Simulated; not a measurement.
Species: indium atom, In (charge 0, doublet).

Basis-set convergence of Hartree-Fock and MP2 correlation energies (hartree) with the program. Valence correlation only, unless marked. UHF or UKS for open shells. No spin-orbit coupling. Frozen are the shells of the preceding noble gas and the d and f shells that filled before the atom's block. In def2 rows, elements after Kr have scalar-relativistic effective core potentials.

```
basis        functions       E(HF)  E(corr, MP2)
-----------  ---------  ----------  ------------
def2-SVPD           32  -189.20680      -0.02586
def2-TZVPPD         56  -189.21009      -0.02996
def2-QZVPPD         88  -189.21066      -0.03195
```

Extrapolating the two largest sets (X = 3 and 4) as X^-3: E(corr) = (64·(-0.03195) - 27·(-0.02996))/37 = -0.0334 Eh, an estimate of the basis-set limit. The largest set recovers 95.7 % of it, the smallest 77.4 %.
